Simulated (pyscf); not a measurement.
`[O]=[P][OH]` + `[H][H]` → `[OH][PH][OH]`, an addition across a multiple bond or ene-type step (singlet surface; H–H broken, H–O, H–P formed). Optimised with ωB97X-D3(BJ)/def2-SVP in PySCF. Energies in kcal/mol from the separated reactants.

Small-basis levels: PySCF, no dispersion term, spherical d functions. AM1 to PM7: differences of heats of formation from MOPAC, which are fitted to 298 K values and so differ in kind from electronic energies by zero-point and thermal terms. GFN2-xTB: tblite. 

```csv
level,barrier,reaction energy
HF/3-21G,69.5,-30.4
HF/6-31G*,67.9,-14.8
MP2/6-31G*,68.0,+0.6
SVWN5/6-31G*,39.5,-14.5
BP86/6-31G*,51.9,-4.7
B3LYP/3-21G,61.3,-15.2
M06-2X/6-31G*,55.2,-10.8
GFN2-xTB,38.9,-24.3
AM1,66.7,-20.8
ωB97M-D3(BJ)/def2-TZVP,48.1,-8.5
```

Against the last row the barrier runs from -9.2 (GFN2-xTB) to +21.4 kcal/mol (HF/3-21G). ωB97M-D3(BJ)/def2-TZVP has limits of its own. On the product side the descent ends in a conformer 57.7 kcal/mol under the saddle at ωB97X-D3(BJ)/def2-TZVP. The reaction energies are for one conformer of the product, which is not its lowest: a slightly lower one exists at that level. At the saddle there is also a short H–P contact that neither side keeps. One saddle was located; it need not be the lowest between these sides.
